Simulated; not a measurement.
Born–Oppenheimer molecular dynamics of C3H5FO (10 atoms, charge 0, multiplicity 1). It starts at the highest image of a converged band. Of that band: The profile has 2 maxima (images 1, 5) with wells between them (image 2): this band takes more than one step, which may be the mechanism or a detour left from its start path. Neighbouring images differ by up to 1.9 eV, so the band resolves the path poorly. A vibrational analysis at the climbing image gives one clearly imaginary mode, 679i cm⁻¹: a first-order saddle point.

Computed with RKS PBE-D4/6-31G*.

* ensemble: NVE (velocity Verlet)
* time step: 0.5 fs
* steps asked: 200
* starting velocities drawn for: 300 K
* seed: 8489

First frame:

```xyz
10
Properties=species:S:1:pos:R:3
C 1.023 -0.378 0.659
C -0.198 -0.870 -0.040
F -0.392 -2.221 0.099
C -1.158 -0.268 -0.767
O -0.647 1.589 -0.875
H 1.910 -0.917 0.281
H 1.163 0.698 0.490
H 0.953 -0.577 1.744
H -1.344 0.977 -1.438
H -1.227 1.917 -0.150
```

How far do the bonds stretch over the last three quarters of this one trajectory? (Pairs bonded in most of those frames.)


```
  bond  mean (Å)  spread (Å)  shortest  longest
 C1–C2     1.500       0.078      1.38     1.67
 C1–H6     1.108       0.007      1.09     1.12
 C1–H7     1.104       0.010      1.09     1.13
 C1–H8     1.110       0.020      1.07     1.14
 C2–F3     1.430       0.123      1.24     1.68
 C2–C4     1.361       0.064      1.22     1.46
 C4–O5     1.411       0.099      1.26     1.63
 C4–H9     1.212       0.176      0.90     1.57
O5–H10     0.985       0.018      0.96     1.03
```

Mean temperature of the second half: 1797 K. The conserved energy stayed within 2.5 meV per atom of its start (net change 0.73 meV per atom), so there is no drift, though single steps change it by up to 26 meV in the whole system, a sign of fast motions only just resolved. The system heated up, since it started high on the potential surface and ran downhill. A run of 0.1 ps of so small a system gives no equilibrium averages. The orbitals stay closed-shell, which can raise the energy where a bond breaks towards radicals; this wasn't checked here.

The run took 2.2 min on 2 threads of Intel(R) Xeon(R) 6975P-C (Granite Rapids), on a shared host, peak memory 0.17 GiB.
